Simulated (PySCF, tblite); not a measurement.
# C₃H₂ClNS: vibronic structure

Wanted: vibronic structure for C₃H₂ClNS (`Clc1cscn1`).

Programs: tblite 0.8.0 and PySCF 2.14.0, with routines of our own; each step states its level. All values are computed. Atoms count from 0.

### 1 The system as given

8 atoms, charge 0, multiplicity 1; geometry from: force field or distance geometry start.

### 2 Optimising the geometry with GFN2-xTB

What the job is given:

```
{"job": {"kind": "relax", "xc": "GFN2-xTB", "basis": "xTB"}, "charge": 0, "multiplicity": 1}
Cl    -2.010500     1.704500     0.381500
C     -0.659400     0.555000     0.369500
C     -0.896700    -0.802100     0.450800
S      0.665300    -1.550000     0.410400
C      1.575900     0.098600     0.319200
N      0.572700     0.925000     0.312400
H     -1.871200    -1.281200     0.502300
H      2.633000     0.359600     0.264100
```

On the command line:

```
> OMP_NUM_THREADS=1 python excited_run.py task.json out
```

The driver reads the jobs from task.json and runs them one after another.

Log:

```text
step      E/eV     max force
  0    -493.05065    4.395
  1    -493.37391    2.629
  2    -493.54502    1.757
  3    -493.70946    1.230
  4    -493.77238    0.588
  5    -493.78750    0.430
  6    -493.79912    0.370
  7    -493.80788    0.374
  8    -493.81375    0.261
  9    -493.81642    0.178
 10    -493.81771    0.100
 11    -493.81825    0.081
 12    -493.81845    0.037
 13    -493.81851    0.018
 14    -493.81853    0.015
 15    -493.81854    0.016
 16    -493.81856    0.016
 17    -493.81858    0.016
 18    -493.81859    0.011
 19    -493.81860    0.005
```

Hardware: 1 thread of Arm Neoverse V1, shared host.

Along the way:

| step | energy from step 0 (eV) | largest force (eV/Å) |
| --- | --- | --- |
| 0 | 0.0000 | 4.3946 |
| 1 | -0.3233 | 2.6289 |
| 2 | -0.4944 | 1.7568 |
| 3 | -0.6588 | 1.2299 |
| 4 | -0.7217 | 0.5880 |
| 5 | -0.7369 | 0.4295 |
| 6 | -0.7485 | 0.3704 |
| 7 | -0.7572 | 0.3745 |
| 8 | -0.7631 | 0.2615 |
| 9 | -0.7658 | 0.1783 |
| 10 | -0.7671 | 0.0998 |
| 11 | -0.7676 | 0.0808 |
| 12 | -0.7678 | 0.0374 |
| 13 | -0.7679 | 0.0181 |
| 14 | -0.7679 | 0.0154 |
| 15 | -0.7679 | 0.0161 |
| 16 | -0.7679 | 0.0163 |
| 17 | -0.7679 | 0.0163 |
| 18 | -0.7679 | 0.0113 |
| 19 | -0.7679 | 0.0054 |

Close pairs (by a distance rule), those that changed most:

| bond | before (Å) | after (Å) | change (Å) |
| --- | --- | --- | --- |
| S3–C4 | 1.886 | 1.733 | -0.152 |
| Cl0–C1 | 1.774 | 1.704 | -0.070 |
| C1–N5 | 1.288 | 1.352 | +0.065 |
| C4–H7 | 1.090 | 1.071 | -0.019 |
| C4–N5 | 1.300 | 1.282 | -0.018 |
| C2–H6 | 1.087 | 1.070 | -0.018 |
| C2–S3 | 1.732 | 1.716 | -0.016 |
| C1–C2 | 1.380 | 1.364 | -0.016 |

The end geometry stands in the next job.

### 3 Infrared spectrum with GFN2-xTB

What the job is given:

```
{"job": {"kind": "ir", "xc": "GFN2-xTB", "basis": "xTB"}, "charge": 0, "multiplicity": 1}
Cl    -1.972476     1.706491     0.377782
C     -0.682610     0.592848     0.376673
C     -0.828007    -0.761976     0.439861
S      0.716898    -1.508146     0.413665
C      1.425650     0.070804     0.319786
N      0.590907     1.043302     0.309661
H     -1.729044    -1.335378     0.498285
H      2.487739     0.201467     0.274556
```

Log:

```text
mode    cm-1     km/mol
  1     206.6      0.01
  2     265.9      0.59
  3     418.3      1.59
  4     441.8      1.19
  5     612.9      5.55
  6     637.0      0.57
  7     734.7      7.21
  8     772.4      7.03
  9     784.2     12.51
 10     870.4     14.12
 11     908.9     51.75
 12    1058.8     12.47
 13    1127.2     24.03
 14    1288.1     27.20
 15    1429.9      1.41
 16    1516.9    183.08
 17    3170.4      0.00
 18    3189.7      5.33
```

Hardware: 1 thread of Arm Neoverse V1, shared host.

Which atoms move in the most intense modes:

```
cm⁻¹  km/mol                               atoms
 735     7.2                    H6 83 %, C2 14 %
 784    12.5                    C4 58 %, S3 20 %
 870    14.1           C2 57 %, H6 20 %, S3 16 %
 909    51.8  N5 34 %, C1 22 %, C2 19 %, H7 12 %
1059    12.5                    H6 65 %, C2 12 %
1127    24.0                    H7 68 %, C1 13 %
1288    27.2                    C1 47 %, N5 31 %
1517   183.1                    C4 43 %, N5 41 %
```

### 4 Vibronic structure: TDA BHandHLYP/def2-SVP

Settings changed since step 3:

```diff
@@ -1,2 +1,2 @@
-{"job": {"kind": "ir", "xc": "GFN2-xTB", "basis": "xTB"}, "charge": 0, "multiplicity": 1}
+{"job": {"kind": "vib", "xc": "BHandHLYP", "basis": "def2-SVP", "tda": true}, "charge": 0, "multiplicity": 1}
 Cl    -1.972476     1.706491     0.377782
```

Level: TDA BHandHLYP/def2-SVP vertical-gradient vibronic structure (displaced harmonic oscillators, Condon), gas phase.

Log:

```text
final grid: 38240 points
cycle   1  E = -1028.0941736170  dE =  1.374e+00  |g| = 3.898e-01  |ddm| = 3.440e+00
cycle   2  E = -1028.1044721138  dE = -1.030e-02  |g| = 3.900e-01  |ddm| = 7.536e-01
cycle   3  E = -1028.1375774104  dE = -3.311e-02  |g| = 4.035e-02  |ddm| = 3.754e-01
cycle   4  E = -1028.1379877682  dE = -4.104e-04  |g| = 2.234e-02  |ddm| = 7.147e-02
cycle   5  E = -1028.1380981847  dE = -1.104e-04  |g| = 7.550e-03  |ddm| = 3.154e-02
cycle   6  E = -1028.1381141721  dE = -1.599e-05  |g| = 2.537e-03  |ddm| = 1.127e-02
cycle   7  E = -1028.1381163117  dE = -2.140e-06  |g| = 7.061e-04  |ddm| = 4.348e-03
cycle   8  E = -1028.1381164981  dE = -1.864e-07  |g| = 3.651e-04  |ddm| = 1.417e-03
cycle   9  E = -1028.1381165387  dE = -4.063e-08  |g| = 1.183e-04  |ddm| = 5.310e-04
cycle  10  E = -1028.1381165436  dE = -4.834e-09  |g| = 1.869e-05  |ddm| = 2.007e-04
cycle  11  E = -1028.1381165437  dE = -1.801e-10  |g| = 6.625e-06  |ddm| = 3.931e-05
converged SCF energy = -1028.1381165437

Singlet excitations (eV, f): 5.976 (0.1324)  6.006 (0.0009)  6.515 (0.0000)  6.983 (0.0455)  7.694 (0.0000)  7.737 (0.0023)

State S1  5.9756 eV  f = 0.13240  H->L 0.90
  relaxed dipole 2.064 D, largest gradient of the excitation energy 0.0822 Eh/bohr
  mode    cm-1        S   lambda/meV  Raman
   15   1429.9    1.2375     219.4   1.000
    6    637.0    1.8476     145.9   0.296
    9    784.2    1.0815     105.1   0.263
   14   1288.1    0.1727      27.6   0.113
    2    265.9    0.5846      19.3   0.016
    3    418.3    0.1015       5.3   0.007
   16   1516.9    0.0163       3.1   0.015
   12   1058.8    0.0155       2.0   0.007
   13   1127.2    0.0088       1.2   0.004
   10    870.4    0.0089       1.0   0.003
  reorganisation energy 0.5315 eV, total S 5.080, 0-0 5.4441 eV
  absorption maximum 5.882 eV, width 0.584 eV

State S4  6.9825 eV  f = 0.04546  H-1->L 0.78, H->L+2 0.14
  relaxed dipole 2.506 D, largest gradient of the excitation energy 0.0655 Eh/bohr
  mode    cm-1        S   lambda/meV  Raman
   15   1429.9    0.6598     117.0   1.000
   10    870.4    1.0560     114.0   0.593
   16   1516.9    0.3965      74.6   0.676
   12   1058.8    0.2077      27.3   0.173
    3    418.3    0.4781      24.8   0.062
    9    784.2    0.2286      22.2   0.104
   14   1288.1    0.0923      14.7   0.114
    6    637.0    0.0457       3.6   0.014
    2    265.9    0.0572       1.9   0.003
   11    908.9    0.0081       0.9   0.005
  reorganisation energy 0.4032 eV, total S 3.236, 0-0 6.5793 eV
  absorption maximum 6.867 eV, width 0.522 eV

State T1  3.6680 eV  f = 0.00000  H->L 0.86
  relaxed dipole 1.467 D, largest gradient of the excitation energy 0.1417 Eh/bohr
  mode    cm-1        S   lambda/meV  Raman
   15   1429.9    3.1024     550.0   1.000
    6    637.0    1.4909     117.7   0.095
   14   1288.1    0.4214      67.3   0.110
    9    784.2    0.3545      34.5   0.034
    2    265.9    0.2988       9.8   0.003
   13   1127.2    0.0250       3.5   0.005
   18   3189.7    0.0054       2.1   0.009
   10    870.4    0.0176       1.9   0.002
    3    418.3    0.0305       1.6   0.001
   12   1058.8    0.0073       1.0   0.001
  reorganisation energy 0.7903 eV, total S 5.757, 0-0 2.8776 eV
  absorption maximum 3.574 eV, width 0.808 eV
```

It took 13 s on 1 thread of Arm Neoverse V1, shared host; peak memory 0.57 GiB.

Orbitals, density, ELF and potential are computed afterwards from the orbital file.

Frontier orbitals at BHandHLYP/def2-SVP, with the share of their density that lies nearest to each atom:

```csv
orbital,energy (eV),lies on
HOMO,-8.03,"C1, C2 about 22 % each; Cl0 22 %; S3 14 %"
LUMO,0.04,C4 26 %; S3 21 %; C2 19 %
```

ELF in a plane through or near 8 of the atoms.

Ten even steps from '0' (0.00) to '9' (1.00):
```
0000000000000000000000000000
0000000000000000000000000000
0000000000000000134431000000
0000000000245300367763200000
0000000001788710479986310000
0000000002899930374127631000
0000044101786752471438852000
0000599973666485686359853000
0002899994586774356788751000
0001899993433244452135410000
0000599983352058971000000000
0000022236984451045200000000
0000000015311672379971000000
0000000136366486899994000000
0000000358522542699993000000
0000000358998610159860000000
0000000147886410002100000000
0000000013553200000000000000
0000000000000000000000000000
0000000000000000000000000000
```
The map spans 10.1 Å across and 8.3 Å up, centred on the molecule. Atoms in the plane (x, y in Å): Cl0 (2.1, 1.5), C1 (0.7, 0.5), C2 (0.8, -0.8), S3 (-0.8, -1.4), C4 (-1.4, 0.2), N5 (-0.5, 1.1), H6 (1.6, -1.5), H7 (-2.5, 0.4).

On the surface of density 0.002 e/bohr³ the electrostatic potential runs from -1.57 V near N5 to 1.44 V near H7.

### 5 What came out

```
                                                                                        quantity                     value
                                                       strongest single infrared mode (GFN2-xTB)     1517 cm⁻¹, 183 km/mol
                                                                    zero-point energy (GFN2-xTB)             27.8 kcal/mol
S1: vertical, reorganisation, 0-0, total S (step 4, TDA BHandHLYP/def2-SVP, modes from GFN2-xTB)  5.98, 0.53, 5.44 eV; 5.1
S4: vertical, reorganisation, 0-0, total S (step 4, TDA BHandHLYP/def2-SVP, modes from GFN2-xTB)  6.98, 0.40, 6.58 eV; 3.2
T1: vertical, reorganisation, 0-0, total S (step 4, TDA BHandHLYP/def2-SVP, modes from GFN2-xTB)  3.67, 0.79, 2.88 eV; 5.8
                                                           surface potential, least and greatest        -1.57 V and 1.44 V
```

**Reading.** No mode is imaginary among the 18: a minimum at this level. The strongest single mode, at 1517 cm⁻¹, moves mainly C4 and N5. GFN2-xTB is a fitted tight-binding method: band positions and strengths are rough. Its intensities can rank the bands wrongly. Some states lie very close; unless symmetry makes them partners, their order is unsure. The vibronic model keeps the ground-state modes (from xTB) and shifts them along the gradient alone, so it can miss much of the relaxation that a full optimisation finds.
